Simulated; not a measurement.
A run for the program: R-CCSD(T)/aug-cc-pVTZ on C2H4 (SMILES C=C).

Input:
```yaml
crystal:
  periodic: [false, false, false]
  atoms:
    - {symbol: C, position_ang: [-0.38780770, -0.56419932, -0.41899659]}
    - {symbol: C, position_ang: [0.34346237, 0.54122439, -0.43295338]}
    - {symbol: H, position_ang: [0.06642078, -1.54771501, -0.42256377]}
    - {symbol: H, position_ang: [-1.47053193, -0.53076805, -0.40563144]}
    - {symbol: H, position_ang: [-0.11074857, 1.52474235, -0.43176067]}
    - {symbol: H, position_ang: [1.42618238, 0.50773441, -0.44873624]}
basis:
  gaussian:
    orbitals: aug-cc-pVTZ
magnetization: {spin_polarized: false}
correlation: {method: ccsd_t, electrons: outside_noble_gas}
scf: {lower_state_search: off}
```

Problem. What total energy does the run end on?

Solution. -78.4436 hartree (reference determinant -78.0649, T1 diagnostic 0.011).

Problem. How many basis functions does it have, and what does it roughly cost on one machine?

Solution. 184 functions; about 28 core-seconds (a rough figure).
